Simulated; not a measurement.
Species: disodium, Na₂ (charge 0, singlet). SMILES: [Na][Na]
Geometry: optimised at B3LYP-D3(BJ)/def2-TZVP.

Property: vertical triplet-singlet gap (E(triplet) - E(singlet); each state is the SCF solution reached for its spin; for the singlet the Hartree-Fock reference is unstable and T1 is 0.018), in kcal/mol. Cores are frozen in MP2, double hybrids, RPA and coupled cluster. Open shells: UHF or UKS. Spin-orbit coupling is left out. Non-relativistic. CBS(X,Y): correlation extrapolated as X^-3; Hartree-Fock from the larger set. [CCSD(T)-MP2]/basis is that difference in the basis named.

```json
[
 {"level": "HF/def2-SVPD", "program": "unnamed code", "vertical triplet-singlet gap (kcal/mol)": "10.5"},
 {"level": "SVWN5/def2-TZVPD", "program": "unnamed code", "vertical triplet-singlet gap (kcal/mol)": "24.1"},
 {"level": "B3LYP/def2-TZVPD", "program": "unnamed code", "vertical triplet-singlet gap (kcal/mol)": "24.8"},
 {"level": "wB97X-V/def2-TZVPD", "program": "unnamed code", "vertical triplet-singlet gap (kcal/mol)": "25.4"},
 {"level": "RI-MP2/def2-TZVPPD", "program": "unnamed code", "vertical triplet-singlet gap (kcal/mol)": "…"},
 {"level": "SCS-MP2/def2-SVPD", "program": "unnamed code", "vertical triplet-singlet gap (kcal/mol)": "22.5"},
 {"level": "CCSD/def2-TZVPPD", "program": "unnamed code", "vertical triplet-singlet gap (kcal/mol)": "24.5"},
 {"level": "CCSD(T)/def2-TZVPPD", "program": "unnamed code", "vertical triplet-singlet gap (kcal/mol)": "24.5"},
 {"level": "RI-MP2/CBS(def2-TZVPPD,def2-QZVPPD)+[CCSD(T)-MP2]/def2-QZVPPD", "program": "unnamed code", "vertical triplet-singlet gap (kcal/mol)": "…"},
 {"level": "CCSD(T)/CBS(def2-TZVPPD,def2-QZVPPD)", "program": "unnamed code", "vertical triplet-singlet gap (kcal/mol)": "…"}
]
```

**Question.** Some entries are withheld; supply them.

**Answer.** 
- RI-MP2/def2-TZVPPD, vertical triplet-singlet gap (kcal/mol): 20.1
- RI-MP2/CBS(def2-TZVPPD,def2-QZVPPD)+[CCSD(T)-MP2]/def2-QZVPPD, vertical triplet-singlet gap (kcal/mol): 25.3
- CCSD(T)/CBS(def2-TZVPPD,def2-QZVPPD), vertical triplet-singlet gap (kcal/mol): 24.9
